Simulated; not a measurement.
Below is the output of a Python script on the DFT code, driven from Python that makes a single point in a Gaussian basis of C4H10FN, SMILES CNC(C)CF. Write a script that gives it. Settings: MP2, cc-pVDZ basis, multiplicity 1.

`python energy.py --basis-set cc-pVDZ --method MP2` gives:
```text
E = -8493.082280 eV = -312.1150170 Ha
converged: True  doubts: none
correlation energy -25.41934 eV
mean field: -311.1808734 Ha, <S^2> = 0.0000, stability: minimum
HOMO -10.204 eV, LUMO 4.859 eV, gap 15.063 eV
```

The script that was run (others could print the same):

`energy.py`:
```python
from pathlib import Path
import argparse

import dft as az
from rdkit import Chem
from rdkit.Chem import AllChem

parser = argparse.ArgumentParser(description="Single point of C4H10FN.")
parser.add_argument("--basis-set", required=True, help="basis")
parser.add_argument("--method", required=True, help="wavefunction method")
args = parser.parse_args()

rd = Chem.AddHs(Chem.MolFromSmiles("CNC(C)CF"))
AllChem.EmbedMolecule(rd, randomSeed=634)
AllChem.UFFOptimizeMolecule(rd)
molecule = az.Crystal.molecule()
for atom, xyz in zip(rd.GetAtoms(), rd.GetConformer().GetPositions()):
    molecule = molecule.atom(atom.GetSymbol(), xyz.round(5).tolist())

setup = (
    molecule.calculation()
    .basis(gaussian=args.basis_set)
    .correlation(args.method)
    .orbitals()
)
outcome = setup.run(runs_dir="runs")
rep = outcome.report

print(f"E = {rep['free_energy_ev']:.6f} eV = {rep['free_energy_ev'] / 27.211386246:.7f} Ha")
print("converged:", rep["converged"], " doubts:", rep["published_state_doubts"] or "none")

print("correlation energy", round(rep["free_energy_ev"] - rep["reference_energy_ev"], 5), "eV")
cluster = rep["correlation"].get("coupled_cluster")
if cluster:
    print("cycles", cluster["cycles"], " T1 diagnostic", round(cluster["t1_diagnostic"], 4), " largest double", round(cluster["largest_double"], 4))

state = rep["mean_field"]["state"]
print(f"mean field: {state['energy']['hartree']:.7f} Ha, <S^2> = {abs(state['spin_squared']):.4f}, stability: {state.get('stability', {}).get('kind')}")

lines = Path(rep["orbitals_path"]).read_text().splitlines()
field_of = lambda key: [line.split("=")[1].strip() for line in lines if line.startswith(key)]
orbitals = [(27.211386 * float(e), s, float(n)) for e, s, n in zip(field_of("Ene="), field_of("Spin="), field_of("Occup="))]
homo = max(e for e, _, n in orbitals if n > 0.5)
lumo = min(e for e, _, n in orbitals if n < 0.5)
print(f"HOMO {homo:.3f} eV, LUMO {lumo:.3f} eV, gap {lumo - homo:.3f} eV")
```

Notes:
- Total energies depend on the basis set; only differences at equal settings carry meaning.
- The geometry is a force-field or estimated start, not a minimum of this method, and the basis set is short of its limit.
- Levels such as HOMO and LUMO are orbital energies: in Hartree-Fock the gap is too wide and the LUMO hangs on the basis.
- Inner cores stay frozen, so this is valence correlation.
- S² is that of the Hartree-Fock reference.
- Wall time of the script: 4.4 s on 1 thread of Arm Neoverse V1, with other jobs on the host, peak memory 0.37 GiB.

(A comment or docstring line of the script was reworded after the run, the code is as it ran; lines on the test bed's own set-up are left out of the output.)
